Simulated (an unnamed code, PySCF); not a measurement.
System: sum formula Si₂H₄Cl₂ (charge 0, singlet). SMILES: Cl[SiH](Cl)[SiH3]
Geometry: optimised at B3LYP-D3(BJ)/def2-TZVP (unnamed code).


Property: enthalpy of formation at 298 K (from the atomisation energy, B3LYP-D3(BJ)/def2-TZVP harmonic zero-point and thermal terms from PySCF, and the atoms' enthalpies of formation in the G2/97 table, which holds older values for B and Si; no spin-orbit terms, and no core term in the frozen-core levels), in kcal/mol. Correlated levels leave the core frozen unless marked. UHF or UKS for open shells. Spin-orbit coupling is left out. Non-relativistic. The coupled-cluster limit lacks core correlation, which all-electron functionals hold. Basis-set limits of correlation are two-point, X^-3; Hartree-Fock from the larger set.

| level | program | enthalpy of formation at 298 K (kcal/mol) |
|---|---|---|
| PBE0-D4/def2-TZVP | unnamed code + dftd4 | -63.8 |
| LC-wPBE-D3(BJ)/def2-TZVPD | unnamed code + dftd3 | -64.1 |

### Question
Predict the CCSD(T)/CBS(aug-cc-pV(T+d)Z,aug-cc-pV(Q+d)Z) result (unnamed code).

### Answer
-72.2 kcal/mol
